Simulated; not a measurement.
Stretching the H1–H2 bond in H2 (multiplicity 1 held). Energies count from the point at 0.744 Å.


Signs of static correlation in cc-pVDZ, with CASSCF(2,2), from runs.

```csv
R (Å),T1 of restricted CCSD,⟨S²⟩ of UHF,largest double amplitude of restricted CCSD,weight of the CASSCF reference in MRCISD,CASSCF natural occupations
0.595,0.003,0.000,0.050,0.993,1.99 0.01
0.670,0.004,0.000,0.052,0.993,1.98 0.02
0.744,0.005,0.000,0.054,0.993,1.98 0.02
0.818,0.007,0.000,0.067,0.994,1.97 0.03
0.893,0.008,0.000,0.081,0.994,1.96 0.04
1.004,0.011,0.000,0.107,0.995,1.95 0.05
1.116,0.014,0.000,0.138,0.995,1.93 0.07
1.302,0.020,0.243,0.199,0.997,1.88 0.12
1.488,0.027,0.567,(withheld),0.998,1.82 0.18
1.711,0.037,0.777,0.370,0.999,1.71 0.29
2.009,(withheld),0.907,0.513,1.000,1.54 0.46
2.381,0.068,0.968,0.676,1.000,1.35 0.65
2.976,0.083,0.994,0.854,1.000,1.15 0.85
```

Problem. Complete the blanks.

Solution. 
- 1.488, largest double amplitude of restricted CCSD: 0.271
- 2.009, T1 of restricted CCSD: 0.051

Doubts at one or more of the structures used: a restricted determinant that unrestricted orbitals would lower (R-CCSD(T)/cc-pVDZ); other coupled-cluster roots lie near (R-CCSD(T)/cc-pVDZ, U-CCSD(T)/cc-pVDZ); T1 above 0.05 (R-CCSD(T)/cc-pVDZ, U-CCSD(T)/cc-pVDZ); a spin-contaminated determinant (U-CCSD(T)/cc-pVDZ).
